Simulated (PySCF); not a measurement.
The scaffold ethynyl-X carries different groups X. All species are isolated molecules in the gas phase. One relaxed conformer stands for each flexible species; it need not be the lowest. Strings in code marks are SMILES.

These are PBE-D3(BJ)/def2-TZVP // B3LYP-D3(BJ)/def2-TZVP run with PySCF 2.14.0 values and carry that method's errors. Excitations are Tamm–Dancoff values on a coarser integration grid. The basis has no diffuse functions, so Rydberg states are missing or too high.

A: X = amino
B: X = methoxy
C: X = methylthio (`C#CSC`)
D: X = hydroxymethyl (`C#CCO`)
E: X = siloxy (`O([SiH3])C#C`)
F: X = acetyl (`C#CC(=O)C`)

**Question.** Which member has the highest T1 excitation (TDA)?

**Answer.** B (5.61 eV); next is D (5.29 eV).
